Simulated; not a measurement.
System: rock-salt YN. Method: PBE (plane waves, PAW).

Settings: plane-wave cutoff 520 eV, 12×12×12 k mesh, Fermi–Dirac smearing 0.01 eV, scalar-relativistic PAW data made under PBE.

The cell has the measured lattice: a = b = c = 4.877 Å, α = β = γ = 90.00°.

**Question.** Give the computed band gap, smallest direct gap on the k points sampled and Γ–Γ gap.

**Answer.** 
band gap: 0.18 eV
smallest direct gap on the k points sampled: 0.56 eV
Γ–Γ gap: 3.16 eV

Note: cell and atoms aren't relaxed at this level (pressure 2.9 GPa).

Spin–orbit coupling is not included.

Static lattice: no zero-point or thermal effects.

The program is a quantum-chemistry and plane-wave code.
